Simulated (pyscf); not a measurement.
HP=PH + H₂ → HP=PH + H₂ (four-centre exchange; singlet surface; H–P, H–H broken, H–P, H–H formed). PySCF, gas phase, ωB97X-D3(BJ)/def2-SVP geometries. Energies in kJ/mol from the separated reactants, with trans-HP=PH. The saddle leads from trans- to cis-HP=PH, which lies higher; the reaction energy of 0.0 counts the product as turned back to trans.

```csv
level,barrier,reaction energy
r²SCAN/def2-TZVP,?,0.0
B3LYP-D3(BJ)/def2-TZVP,?,0.0
PBE0-D3(BJ)/def2-TZVP,213.7,0.0
M06-2X/def2-TZVP,248.6,0.0
ωB97M-D3(BJ)/def2-TZVP,241.5,0.0
HF/def2-TZVP,321.4,0.0
```

Problem. Fill in the missing entries.

Solution. 
- r²SCAN/def2-TZVP, barrier: 212.5
- B3LYP-D3(BJ)/def2-TZVP, barrier: 236.3

The functionals in the table span 36.0 kJ/mol in this barrier, from r²SCAN to M06-2X. This is the saddle that the search found; another between the same sides may lie lower.
